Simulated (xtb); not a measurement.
**[C2H2N3]− (SMILES c1nnc[n-]1) at GFN2-xTB (symmetry threshold 0.0001)**

Aim: vibrational wavenumbers of [C2H2N3]−. 

The results are computed with xtb 6.7.1.

6 further runs of the same task are left out: 6 set aside as unsound or not needed.

## (1) The structure to begin with

[C2H2N3]− has 7 atoms, charge -1, and is taken as a singlet. SMILES: `c1nnc[n-]1`. The shape was relaxed beforehand at GFN2-xTB.

Bond lengths: C1–N2 1.321 Å, N2–N3 1.355 Å, N3–C4 1.321 Å, C1–N5 1.344 Å, C4–N5 1.344 Å, C1–H6 1.083 Å, C4–H7 1.083 Å. Angles: C1–N2–N3 105.4°, N2–C1–N5 114.6°, N2–N3–C4 105.4°, N3–C4–N5 114.6°, C1–N5–C4 100.0°, N2–C1–H6 122.7°, N5–C1–H6 122.7°, N3–C4–H7 122.7°, N5–C4–H7 122.7°.

## (2) Vibrational wavenumbers at GFN2-xTB (symmetry threshold 0.0001)

xcontrol

```
$symmetry
   desy=0.0001
$end
```

start.xyz

```xyz
7

C     -0.15863300     0.77200900     0.67842400
N     -1.23604000     0.44208200    -0.01031000
N     -0.84619900    -0.56367500    -0.83037400
C      0.43360800    -0.75595400    -0.56738800
N      0.93741300     0.05474100     0.37848500
H     -0.15858700     1.55666900     1.42421700
H      1.02844700    -1.50587100    -1.07306400
```

Launch:

```bash
$ xtb start.xyz -c -1 --hess -I xcontrol > start.out
```

Output:

```text
* xtb version 6.7.1
[...]
          :  # basis functions                  22          :
[...]
          :  # electrons                        26          :
[...]
          :  Hamiltonian                  GFN2-xTB          :
[...]
          :  net charge                         -1          :
          :  unpaired electrons                  0          :
[...]
   *** convergence criteria satisfied after 9 iterations ***
[...]
         ::                     SUMMARY                     ::
         :::::::::::::::::::::::::::::::::::::::::::::::::::::
         :: total energy             -14.261343910316 Eh    ::
         :: gradient norm              0.000034158187 Eh/a0 ::
         :: HOMO-LUMO gap              4.945743157878 eV    ::
         ::.................................................::
         :: SCC energy               -14.416384780495 Eh    ::
         :: -> isotropic ES            0.157347509769 Eh    ::
         :: -> anisotropic ES         -0.002901701489 Eh    ::
         :: -> anisotropic XC          0.017228325776 Eh    ::
         :: -> dispersion             -0.004671078791 Eh    ::
         :: repulsion energy           0.155040870179 Eh    ::
         :: add. restraining           0.000000000000 Eh    ::
         :: total charge              -1.000000000000 e     ::
         :::::::::::::::::::::::::::::::::::::::::::::::::::::
[...]
        13        2.0000           -0.1513513              -4.1185 (HOMO)
        14                          0.0304015               0.8273 (LUMO)
[...]
     #   Z          covCN         q      C6AA      α(0)
     1   6 C        3.262     0.119    24.290     7.960
     2   7 N        2.061    -0.321    29.039     7.994
     3   7 N        2.061    -0.321    29.039     7.994
     4   6 C        3.262     0.119    24.291     7.960
     5   7 N        1.870    -0.426    32.114     8.400
     6   1 H        0.925    -0.085     5.073     3.522
     7   1 H        0.925    -0.085     5.073     3.522
[...]
     #   Z sym  total        # sym  WBO       # sym  WBO       # sym  WBO
 ---------------------------------------------------------------------------
     1   6 C    3.966 --     2 N    1.510     5 N    1.369     6 H    0.958
     2   7 N    2.962 --     1 C    1.510     3 N    1.251     5 N    0.101
     3   7 N    2.962 --     4 C    1.510     2 N    1.251     5 N    0.101
     4   6 C    3.966 --     3 N    1.510     5 N    1.369     7 H    0.958
     5   7 N    2.949 --     4 C    1.369     1 C    1.369     3 N    0.101
                             2 N    0.101
     6   1 H    0.993 --     1 C    0.958
     7   1 H    0.993 --     4 C    0.958
 ---------------------------------------------------------------------------
[...]
molecular dipole:
                 x           y           z       tot (Debye)
 q only:        0.430       0.025       0.173
   full:        0.759       0.044       0.307       2.084
molecular quadrupole (traceless):
[...]
 projected vibrational frequencies (cm⁻¹)
eigval :       -0.00    -0.00    -0.00    -0.00     0.00     0.00
eigval :      661.38   672.78   826.11   832.14   964.36   964.95
eigval :     1080.54  1148.79  1169.26  1273.00  1295.55  1403.63
eigval :     1503.16  3012.96  3025.60
 reduced masses (amu)
   1: 11.31   2: 12.75   3: 13.49   4: 12.58   5: 12.49   6: 12.46   7: 11.07   8: 12.82
   9:  3.39  10:  3.66  11: 11.74  12: 12.15  13:  6.03  14:  4.20  15: 11.62  16: 12.86
Molecule has the following symmetry elements: (C2)
[...]
         ::                  THERMODYNAMIC                  ::
         :::::::::::::::::::::::::::::::::::::::::::::::::::::
         :: total free energy         -14.241501522293 Eh   ::
         ::.................................................::
         :: total energy              -14.261343910317 Eh   ::
         :: zero point energy           0.045185706108 Eh   ::
         :: G(RRHO) w/o ZPVE           -0.025343318085 Eh   ::
         :: G(RRHO) contrib.            0.019842388023 Eh   ::
         :::::::::::::::::::::::::::::::::::::::::::::::::::::
[...]
          | TOTAL ENERGY              -14.261343910317 Eh   |
          | TOTAL ENTHALPY            -14.211800341039 Eh   |
          | TOTAL FREE ENERGY         -14.241501522293 Eh   |
          | GRADIENT NORM               0.000034193011 Eh/α |
[...]
```

Standard error:

```text
normal termination of xtb
```

Run time: 0.31 s. Hardware: 1 thread of Intel Xeon at 2.50GHz (Skylake/Cascade Lake), shared host.

## (3) Summary of results

At GFN2-xTB (symmetry threshold 0.0001):

| quantity | value |
| --- | --- |
| total energy | -14.26134 Eh |
| HOMO energy | -4.12 eV |
| LUMO energy | 0.83 eV |
| HOMO–LUMO gap | 4.95 eV |
| dispersion energy | -12.26 kJ/mol |
| mean polarisability (D4 model) | 47.4 bohr³ |
| lowest harmonic wavenumber | 661 cm⁻¹ |
| highest harmonic wavenumber | 3026 cm⁻¹ |
| zero-point energy | 118.6 kJ/mol |

In words: All 15 modes are real, so the shape is a minimum at this level. Mulliken charges run from -0.43 on N5 to +0.12 on C1.
